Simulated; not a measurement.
Input for the program: R-CCSD(T)/aug-cc-pVDZ on C2H4 (SMILES C=C) with ghost functions, monomers drawn apart or pushed together.

Input:
```yaml
crystal:
  periodic: [false, false, false]
  atoms:
    - {symbol: C, position_ang: [0.64345686, -0.25086597, 4.10147241]}
    - {symbol: C, position_ang: [-0.61516467, 0.13680649, 4.28234711]}
    - {symbol: H, position_ang: [0.96813901, -1.25949932, 4.32516240]}
    - {symbol: H, position_ang: [1.39776997, 0.42727325, 3.72172258]}
    - {symbol: H, position_ang: [-0.93540987, 1.14606156, 4.05481520]}
    - {symbol: H, position_ang: [-1.36865186, -0.54015688, 4.66677665]}
basis:
  gaussian:
    orbitals: aug-cc-pVDZ
    ghost_atoms:
      - {symbol: O, position_ang: [1.17233264, -0.93719069, 1.04970580]}
      - {symbol: Se, position_ang: [-0.27466788, -0.30141804, 1.37508466]}
      - {symbol: O, position_ang: [-0.31724838, 1.30349628, 1.21316146]}
magnetization: {spin_polarized: false}
correlation: {method: ccsd_t, electrons: outside_noble_gas}
scf: {lower_state_search: off}
```

### Question
What total energy does the run end on?

### Answer
-78.3698 hartree (reference determinant -78.0440, T1 diagnostic 0.010).

### Question
How many basis functions does it have, and what does it roughly cost on one machine?

### Answer
164 functions; very roughly 15 core-seconds.
